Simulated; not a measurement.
Breaking the P1–H2 bond in PH (multiplicity 3 held). Energies count from the point at 1.429 Å.


R- and RO- levels are restricted; in cc, def2 and unpolarised 6-31G sets they are followed outwards from rest. U- levels take the lowest unrestricted solution at each point, which mixes spins at long bonds. Active spaces are followed from rest. Levels need not reach the same state.

Frozen-core correlation.

Codes used: the program. Each number belongs to the level named beside it.

Energies in kcal/mol.

```
R (Å)  U-B3LYP/cc-pV(T+d)Z  RO-wB97X-V/cc-pV(T+d)Z  U-MP2/cc-pV(T+d)Z  FIC-MRCISD+Q on CASSCF(6,5)/cc-pV(T+d)Z
-----  -------------------  ----------------------  -----------------  ---------------------------------------
1.143                 30.3                    30.7               29.6                                     30.9
1.286                  5.8                     5.8                5.2                                      6.2
1.429                  0.0                     0.0                0.0                                      0.0
1.571                  3.7                     4.2                4.5                                      3.8
1.714                 12.1                    13.3               13.8                                     12.1
1.929                 27.7                    30.6               32.3                                     27.1
2.143                 43.4                    48.6               48.9                                     41.1
2.500                 62.2                    76.0               60.5                                     57.8
2.857                 70.9                    98.3               64.1                                     65.8
3.286                 74.8                   119.0               65.5                                     69.0
3.857                 76.5                   138.5               65.9                                     70.1
4.571                 76.9                   154.1               66.1                                     70.3
5.714                 77.0                   167.1               66.1                                     70.4
```

Doubts at one or more of the structures used: a spin-contaminated determinant (U-B3LYP/cc-pV(T+d)Z, U-MP2/cc-pV(T+d)Z); a restricted determinant that unrestricted orbitals would lower (RO-wB97X-V/cc-pV(T+d)Z).
